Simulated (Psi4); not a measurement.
# AlNH3 (SMILES [NH2][AlH]): UMN15/6-311+G(d,p) (sweep point 7)

Aim: the vertical ionisation energy of AlNH3 at UMN15/6-311+G** (sweep point 7), from 2 runs. 

Program for the calculation: Psi4 1.11.

## (1) Starting point

The species is AlNH3 (5 atoms), meant as a doublet with charge 0. SMILES: `[NH2][AlH]`. Geometry: relaxed at PBE0-D4/def2-TZVP. This is one conformer, not always the lowest.

Bond lengths: N1–Al2 1.774 Å, N1–H3 1.007 Å, N1–H4 1.009 Å, Al2–H5 1.604 Å. Angles: N1–Al2–H5 115.7°, Al2–N1–H3 125.4°, Al2–N1–H4 124.3°, H3–N1–H4 110.2°.

## (2) A single-point energy at UMN15/6-311+G(d,p) (sweep point 7)

alh3n.py reads:

```python
import psi4

psi4.set_memory(1600000000)
psi4.set_num_threads(1)
psi4.set_output_file('output.dat', False)

geom = psi4.geometry("""
0 2
N     -0.116600    -0.660800     0.175100
Al     0.836600     0.833900     0.120800
H      0.148500    -1.505300     0.655500
H     -1.010300    -0.782800    -0.277400
H      0.191800     2.041400    -0.715400
units angstrom
symmetry c1
""")

psi4.set_options(dict(reference='uks', puream=True, scf_type='pk', dft_radial_points=99, dft_spherical_points=590, maxiter=100))

energy_value, wavefunction = psi4.energy("mn15/6-311+G**", return_wfn=True)
print(f'mn15/6-311+G** energy: {energy_value:.10f} Eh')
for k, v in sorted(psi4.core.scalar_variables().items()):
    print(f'{k:45s} {v:18.10f}')
```

Command:

```console
$ python alh3n.py
```

output.dat:

```text
[...]
  Running in c1 symmetry.
[...]
  Nuclear repulsion =   46.235092034097001
[...]
  Multiplicity = 2
[...]
  Nalpha       = 12
  Nbeta        = 11
[...]
    Number of basis functions: 70
[...]
   @UKS iter   1:  -298.48636349388244   -3.02210e-01   1.31248e-02 ADIIS/DIIS
[...]
   @UKS iter   9:  -298.82837006717034   -4.63629e-08   6.53652e-07 DIIS
[...]
   @S^2 Observed:                7.516686050E-01
[...]
    Orbital Energies [Eh]
    ---------------------
    Alpha Occupied:
       1A    -55.216748     2A    -14.059024     3A     -4.042814
       4A     -2.728759     5A     -2.726301     6A     -2.721079
       7A     -0.871578     8A     -0.520246     9A     -0.477862
      10A     -0.369551    11A     -0.309419    12A     -0.206102
    Alpha Virtual:
      13A     -0.026386    14A      0.023990    15A      0.053468
      16A      0.067947    17A      0.080363    18A      0.090126
      19A      0.112375    20A      0.142584    21A      0.148467
      22A      0.183850    23A      0.198830    24A      0.216774
      25A      0.244857    26A      0.249558    27A      0.259425
[...]
  @UKS Final Energy:  -298.82837006717034
   => Energetics <=
    Nuclear Repulsion Energy =             46.2350920340970006
    One-Electron Energy =                -505.3417185843642301
    Two-Electron Energy =                 175.4727622674089105
    DFT Exchange-Correlation Energy =     -15.1945057843120424
    Empirical Dispersion Energy =           0.0000000000000000
    VV10 Nonlocal Energy =                  0.0000000000000000
    Total Energy =                       -298.8283700671703400
[...]
 Multipole Moments:
 ------------------------------------------------------------------------------------
     Multipole            Electronic (a.u.)      Nuclear  (a.u.)        Total (a.u.)
 ------------------------------------------------------------------------------------
 L = 1.  Multiply by 2.5417464519 to convert [e a0] to [Debye]
 Dipole X            :          2.2356862           -2.2703034           -0.0346172
 Dipole Y            :          1.1500193           -1.5586141           -0.4085948
 Dipole Z            :          0.7996727           -0.6584655            0.1412072
 Magnitude           :                                                    0.4336906
[...]
```

The script printed:

```text
mn15/6-311+G** energy: -298.8283700672 Eh
CURRENT ENERGY                                   -298.8283700672
CURRENT REFERENCE ENERGY                         -298.8283700672
DD SOLVATION ENERGY                                 0.0000000000
DFT FUNCTIONAL TOTAL ENERGY                      -298.8283700672
DFT TOTAL ENERGY                                 -298.8283700672
DFT VV10 ENERGY                                     0.0000000000
DFT XC ENERGY                                     -15.1945057843
GRID ELECTRONS ALPHA                               12.0000000652
GRID ELECTRONS BETA                                11.0000000643
GRID ELECTRONS TOTAL                               23.0000001294
NUCLEAR REPULSION ENERGY                           46.2350920341
ONE-ELECTRON ENERGY                              -505.3417185844
PCM POLARIZATION ENERGY                             0.0000000000
PE ENERGY                                           0.0000000000
SCF ITERATION ENERGY                             -298.8283700672
SCF ITERATIONS                                      9.0000000000
SCF TOTAL ENERGY                                 -298.8283700672
TWO-ELECTRON ENERGY                               175.4727622674
XC GRID RADIAL POINTS                              99.0000000000
XC GRID SPHERICAL POINTS                          590.0000000000
XC GRID TOTAL POINTS                           281958.0000000000
```

Run time: 28 s. Hardware: 1 thread of Intel Xeon Platinum 8259CL at 2.50GHz (Skylake/Cascade Lake), shared host; peak memory 0.88 GiB.

## (3) The singlet cation

calc.py reads:

```python
import psi4

psi4.set_memory(1600000000)
psi4.set_num_threads(1)
psi4.set_output_file('output.dat', False)

molecule = psi4.geometry("""
1 1
N     -0.116600    -0.660800     0.175100
Al     0.836600     0.833900     0.120800
H      0.148500    -1.505300     0.655500
H     -1.010300    -0.782800    -0.277400
H      0.191800     2.041400    -0.715400
units angstrom
symmetry c1
""")

psi4.set_options({
    'basis': '6-311+G**',
    'puream': True,
    'scf_type': 'pk',
    'dft_radial_points': 99,
    'dft_spherical_points': 590,
})

e = psi4.energy("mn15")
print(f'total energy {e:.8f} hartree = {e * 27.211386:.5f} eV')
```

Command:

```console
$ python calc.py
```

output.dat:

```text
[...]
  Running in c1 symmetry.
[...]
  Nuclear repulsion =   46.235092034097001
[...]
  Multiplicity = 1
[...]
  Nalpha       = 11
  Nbeta        = 11
[...]
    Number of basis functions: 70
[...]
   @RKS iter   1:  -298.22304226028990   -3.88886e-02   1.25379e-02 DIIS/ADIIS
[...]
   @RKS iter   9:  -298.54501287862234   -8.36880e-08   4.84513e-07 DIIS
[...]
    Orbital Energies [Eh]
    ---------------------
    Doubly Occupied:
       1A    -55.534366     2A    -14.280648     3A     -4.355658
       4A     -3.040522     5A     -3.039643     6A     -3.031165
       7A     -1.085087     8A     -0.729497     9A     -0.705522
      10A     -0.605751    11A     -0.524169
[...]
  @RKS Final Energy:  -298.54501287862234
   => Energetics <=
    Nuclear Repulsion Energy =             46.2350920340970006
    One-Electron Energy =                -499.2865656599797148
    Two-Electron Energy =                 169.5527979981987698
    DFT Exchange-Correlation Energy =     -15.0463372509383735
    Empirical Dispersion Energy =           0.0000000000000000
    VV10 Nonlocal Energy =                  0.0000000000000000
    Total Energy =                       -298.5450128786223445
[...]
 Multipole Moments:
 ------------------------------------------------------------------------------------
     Multipole            Electronic (a.u.)      Nuclear  (a.u.)        Total (a.u.)
 ------------------------------------------------------------------------------------
 L = 1.  Multiply by 2.5417464519 to convert [e a0] to [Debye]
 Dipole X            :          3.3230492           -2.2703034            1.0527458
 Dipole Y            :          2.0718428           -1.5586141            0.5132287
 Dipole Z            :          1.0458720           -0.6584655            0.3874065
 Magnitude           :                                                    1.2335969
[...]
```

On the terminal:

```text
total energy -298.54501288 hartree = -8123.82358 eV
```

It took 19 s on 1 thread of Intel Xeon Platinum 8259CL at 2.50GHz (Skylake/Cascade Lake), shared host; peak memory 0.88 GiB.

## (4) What came out

Level: UMN15/6-311+G** (sweep point 7).

| quantity | value |
| --- | --- |
| doublet AlNH3: total energy | -298.82837 Eh |
| doublet AlNH3: dipole moment | 1.10 D |
| doublet AlNH3: HOMO energy (highest over α and β) | -5.61 eV |
| doublet AlNH3: LUMO energy (lowest over α and β) | -1.60 eV |
| doublet AlNH3: ⟨S²⟩ | 0.752 |
| singlet cation: total energy | -298.54501 Eh |
| singlet cation: HOMO energy | -14.26 eV |
| singlet cation: LUMO energy | -9.45 eV |
| singlet cation: HOMO–LUMO gap | 4.81 eV |
| vertical ionisation energy (to the singlet cation) | 7.711 eV |

**Reading.** Removing an electron at fixed nuclei costs 7.71 eV (744 kJ/mol). Only the singlet of the ionised species was computed; a triplet could lie lower.
